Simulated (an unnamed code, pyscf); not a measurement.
`[NH2]` [doublet] + `[ClH]` → `[NH3]` + `[Cl]` [doublet], a hydrogen abstraction on the doublet surface: Cl–H broken, H–N formed. PySCF, gas phase, ωB97X-D3(BJ)/def2-SVP geometries. Wave-function energies: unnamed code, frozen core, RHF or UHF references. In kJ/mol, from the separated reactants.

Cost: rough CPU time of the saddle's run relative to CCSD(T)/cc-pV(D+d)Z, from one job on a shared machine, with the HF step and its search for lower states.

```
level                  barrier  reaction energy  cost
---------------------  -------  ---------------  ----
M06-2X/def2-TZVP        -16.68           -39.35     –
PBE0-D3(BJ)/def2-TZVP   -29.75           -29.82     –
CCSD(T)/cc-pV(D+d)Z      -5.05           -31.97     1
CCSDT(Q)/cc-pV(D+d)Z     -6.08           -31.74    46
CCSD(T)/cc-pV(T+d)Z      -4.99           -35.03    10
CCSD(T)/cc-pV(Q+d)Z      -6.47           -33.89     –
```

In cc-pV(D+d)Z, going from CCSD(T) to CCSDT(Q) shifts the barrier by -1.03 and the reaction energy by +0.23 kJ/mol. With HF in the quadruple-zeta basis and the correlation energy extrapolated as X⁻³ from X = 3, 4, CCSD(T) gives -8.82 and -32.69; adding the double-zeta shift gives ΔE‡ = -9.85 and ΔE = -32.47 kJ/mol, without core correlation, relativity or geometry relaxation at these levels. On the reactant side the descent ends in a complex, 28.99 kJ/mol under the separated species and 13.88 kJ/mol under the saddle at ωB97X-D3(BJ)/def2-TZVP. On the product side the descent ends in a bound adduct, 44.13 kJ/mol under the separated species and 62.28 kJ/mol under the saddle at ωB97X-D3(BJ)/def2-TZVP. At M06-2X, PBE0-D3(BJ) the saddle lies under the separated reactants, which points to a path from their complex (located at ωB97X-D3(BJ) alone). At ωB97X-D3(BJ)/def2-TZVP the barrier from the zero used here is -15.12 kJ/mol. One saddle was located; it need not be the lowest between these sides. The angle at the transferred H is 148°. Left out: the spin-orbit lowering of Cl.
